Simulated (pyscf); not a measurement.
O=WH(=O)–OH + water (H₂O) -> O=W(=O)(OH)–OH + hydrogen (H₂) (four-centre exchange; singlet surface; H–W, H–O broken, O–W, H–H formed). Optimised with ωB97X-D3(BJ)/def2-SVP in PySCF. Energies in kcal/mol from the separated reactants.

```json
[
 {"level": "ωB97X-D3(BJ)/def2-TZVP", "barrier": "12.6", "reaction energy": "-22.5"},
 {"level": "PBE/def2-TZVP", "barrier": "9.1", "reaction energy": "-22.1"},
 {"level": "r²SCAN/def2-TZVP", "barrier": "___", "reaction energy": "-24.7"},
 {"level": "PBE0-D3(BJ)/def2-TZVP", "barrier": "11.3", "reaction energy": "-21.1"},
 {"level": "M06-2X/def2-TZVP", "barrier": "15.3", "reaction energy": "-22.3"},
 {"level": "ωB97M-D3(BJ)/def2-TZVP", "barrier": "___", "reaction energy": "___"}
]
```

Question: Fill in the missing entries.

Answer: 
- r²SCAN/def2-TZVP, barrier: 8.2
- ωB97M-D3(BJ)/def2-TZVP, barrier: 15.5
- ωB97M-D3(BJ)/def2-TZVP, reaction energy: -20.1

The functionals in the table span 7.3 kcal/mol in this barrier, from r²SCAN to ωB97M-D3(BJ)/def2-TZVP. On the reactant side the descent ends in an adduct with a O–W contact (not fully relaxed), 11.7 kcal/mol under the separated species and 24.3 kcal/mol under the saddle at ωB97X-D3(BJ)/def2-TZVP. What is counted as formed (O–W) is already present as a longer contact in the reactant adduct; forming that adduct is a step of its own. At the saddle there is also a short H–W contact that neither side keeps. One saddle was located; it need not be the lowest between these sides. Elements past Kr carry the def2 core potentials, without spin-orbit coupling.
